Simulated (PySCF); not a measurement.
Does the answer move with the share of exact exchange?

Species: acetyl cyanide, C3H3NO.
Bonds: C1–C2, C2–O3 (double), C2–C4, C4–N5 (triple). Hydrogens: H6, H7, H8 on C1.

PySCF, pcSseg-2 basis, density fitting, gas phase, PBE0-D3(BJ)/def2-SVP geometry. One functional is left out:

```json
{"functional": "B97-D", "exact exchange (%)": "0", "HOMO energy (eV)": "-7.16", "LUMO energy (eV)": "-3.54", "dipole moment (D)": "3.514"}
{"functional": "BLYP", "exact exchange (%)": "0", "HOMO energy (eV)": "-7.05", "LUMO energy (eV)": "-3.49", "dipole moment (D)": "3.507"}
{"functional": "BP86", "exact exchange (%)": "0", "HOMO energy (eV)": "-7.23", "LUMO energy (eV)": "-3.70", "dipole moment (D)": "3.524"}
{"functional": "LDA", "exact exchange (%)": "0", "HOMO energy (eV)": "-7.30", "LUMO energy (eV)": "-3.88", "dipole moment (D)": "3.614"}
{"functional": "OPBE", "exact exchange (%)": "0", "HOMO energy (eV)": "-7.08", "LUMO energy (eV)": "-3.54", "dipole moment (D)": "3.483"}
{"functional": "PBE", "exact exchange (%)": "0", "HOMO energy (eV)": "-7.13", "LUMO energy (eV)": "-3.62", "dipole moment (D)": "3.509"}
{"functional": "B3LYP", "exact exchange (%)": "20", "HOMO energy (eV)": "-8.59", "LUMO energy (eV)": "-2.83", "dipole moment (D)": "3.595"}
{"functional": "mPW1PW91", "exact exchange (%)": "25", "HOMO energy (eV)": "-8.88", "LUMO energy (eV)": "-2.59", "dipole moment (D)": "3.607"}
```

Task: Predict the row of PBE0 (25 % exact exchange) by straight lines through the other rows, and check it.

Result: 
```csv
property,line,computed,computed − line,"mPW1PW91 (25 %), for comparison"
HOMO energy (eV),-8.91,-8.85,+0.06,-8.88
LUMO energy (eV),-2.61,-2.58,+0.03,-2.59
dipole moment (D),3.609,3.607,-0.002,3.607
```

Task: Which of these properties follows the share of exact exchange most closely, and which least?

Result: Most closely the HOMO energy, least the dipole moment; the correlations over the tabulated rows are HOMO energy -0.994, LUMO energy 0.962, dipole moment 0.675. The HOMO energy moves by -0.699 eV for every 10 %. Functionals with the same share still differ in their other parts: at 0 % BLYP and LDA differ by 0.25 eV in it.

Timing: 9 timed runs behind this (inputs of 8 atoms) needed 14 to 23 s of wall time each (median 23 s), on one thread of Arm Neoverse V1. Among them: mPW1PW91/pcSseg-2 NMR shielding, 14 s; PBE0/pcSseg-2 NMR shielding, 15 s; LDA/pcSseg-2 NMR shielding, 19 s; BLYP/pcSseg-2 NMR shielding, 23 s; OPBE/pcSseg-2 NMR shielding, 23 s; B97-D/pcSseg-2 NMR shielding, 23 s. Each time covers all that its run computed. The hosts were shared with other jobs.
